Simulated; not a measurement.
Reaction: CHO2 (SMILES O=C[O], doublet) → CHO2- (SMILES O=C[O-]) (an electron is taken up)
Each species at its own B3LYP-D3(BJ)/def2-TZVP minimum.

Total energies in hartree. Radicals and triplets start from unrestricted determinants; spin-orbit coupling is neglected. Correlated methods leave the cores frozen. No relativity. The UHF reference of CHO2 ([O]C=O, doublet) is spin-contaminated (<S^2> up to 0.04 over the pure value in the sets run). The determinant of CHO2 ([O]C=O, doublet) is a saddle point of the SCF energy; a lower one exists, which strains HF and MP2.

| species | HF/aug-cc-pVTZ | CCSD(T)/aug-cc-pVTZ | HF/aug-cc-pVQZ | CCSD(T)/aug-cc-pVQZ | CCSD(T)/aug-cc-pVDZ | CCSDT(Q)/aug-cc-pVDZ |
|---|---|---|---|---|---|---|
| 1: CHO2 (SMILES [O]C=O, doublet) | -188.15847 | -188.82541 | -188.17077 | -188.87384 | -188.66875 | -188.67276 |
| 2: CHO2- (SMILES O=C[O-]) | -188.27446 | -188.95719 | -188.28649 | -189.00717 | -188.79708 | -188.79941 |

Work out the adiabatic electron affinity (0 K, harmonic B3LYP-D3(BJ) zero-point energies), positive where energy is released in eV: take Hartree-Fock from aug-cc-pVQZ, extrapolate the CCSD(T) correlation energy as X^-3 (X = 3, 4), and add CCSDT(Q) - CCSD(T) in aug-cc-pVDZ. The further terms named in the bracket sum to -0.00422 hartree. 1 hartree = 27.211 eV.


Species 1: correlation (64·(-0.70307) - 27·(-0.66694))/37 = -0.72944; step -0.00401; E1 = -188.17077 + (-0.72944) + (-0.00401) = -188.90422
Species 2: correlation (64·(-0.72068) - 27·(-0.68273))/37 = -0.74837; step -0.00233; E2 = -188.28649 + (-0.74837) + (-0.00233) = -189.03719
+1·E1 -1·E2 -0.00422 = 0.12875 hartree = 3.50 eV.
